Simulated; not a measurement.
Reaction (formal exchange of groups at a C–C bond): `CCC(C)N` + `CC(N)=O` → `CCCC(N)=O` + `CCN`

Gas-phase electronic energies from the program, PBE0-D4/def2-TZVP geometries. CBS: MP2 limit from def2 TZ/QZ plus the TZ coupled-cluster correction, frozen cores. Functionals use def2-TZVPP. HSE06 is defined as in plane-wave codes. One conformer a species, not always the lowest.

```tsv
level	ΔE (eV)
HSE06-D4	0.09
PBE-QIDH	0.09
PBE0	0.07
r2SCANh	0.10
MP2/def2-SVP	0.09
MP2/def2-TZVPP	0.12
CCSD/def2-TZVPP	0.09
HF/CBS(def2)	0.03
```

**Question.** What does CCSD(T)/CBS give? (Estimate.)

**Answer.** Computed: +0.11 eV. The listed levels differ from it by -0.02, -0.02, -0.04, -0.01, -0.02, 0.01, -0.02, -0.08 eV.

Largest T1 diagnostic among the species: 0.014.

At CCSD(T), def2-SVP lies −0.03 eV from the extrapolated value and def2-TZVPP −0.01 eV. In def2-TZVPP, CCSD(T) changes the Hartree–Fock value by +0.07 eV (the triples alone add +0.01 eV) and MP2 changes it by +0.09 eV.

CCSD(T)/CBS has its own doubt, a few kJ/mol and more with outer-core shells, so smaller differences from it don't rank the levels.

Wall-clock times of runs on species here: PBE0-D4/def2-TZVP vibrational analysis (4 runs), 47 s to 4 min each. They ran on 2 to 4 threads of various AMD EPYC, Arm Neoverse and Intel Xeon processors (where recorded), plus one NVIDIA H100 GPU for one of the runs. Some shared hosts and GPUs; development build.
